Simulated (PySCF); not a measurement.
Geometries of 2 isomers of C3H6S2, from PySCF 2.14.0, PBE0-D3(BJ)/def2-SVP geometry optimisation, gas phase. One conformer each, no zero-point energy, no frequencies.

**Question.** Which is lower in electronic energy at this level?
A.
```xyz
11
angstrom
C     -1.450   -0.100   -0.198
C     -0.288   -0.155    0.740
S     -0.430   -0.005    2.355
C      1.063   -0.341    0.108
S      1.618    1.198   -0.703
H     -1.241    0.610   -1.015
H     -1.591   -1.092   -0.663
H     -2.371    0.184    0.322
H      1.802   -0.666    0.851
H      1.018   -1.082   -0.707
H      1.634    1.936    0.428
```
B.
```xyz
11
angstrom
C     -0.719    0.830   -0.451
C     -1.090   -0.386    0.372
S      0.235   -1.611    0.165
C      1.611   -0.410    0.081
S      0.970    1.294    0.018
H     -0.781    0.613   -1.529
H     -1.363    1.694   -0.224
H     -1.211   -0.120    1.434
H     -2.019   -0.857    0.014
H      2.206   -0.645   -0.813
H      2.253   -0.487    0.971
```

**Answer.** B. That is `C1CSCS1` (1,3-dithiolane), 10.3 kcal/mol below the other.

```
  SMILES            atoms numbered as above      E (Eh)  relative (kcal/mol)  relative (kJ/mol)  dipole (D)
 C1CSCS1  [CH2:1]1[CH2:2][S:3][CH2:4][S:5]1  -913.56396                  0.0                0.0        1.06
CC(=S)CS  [CH3:1][C:2](=[S:3])[CH2:4][SH:5]  -913.54754                 10.3               43.1        1.53
```

As drawn, the higher has an S–H bond and a C=S bond, which the lower lacks.

Run times: of two timed runs behind this (PBE0-D3(BJ)/def2-SVP geometry optimisation; inputs of 11 atoms), the shorter took 17 s of wall time and the longer 27 s, on one thread of Arm Neoverse V2 (where recorded). Some hosts were shared with other jobs, which can slow a run.
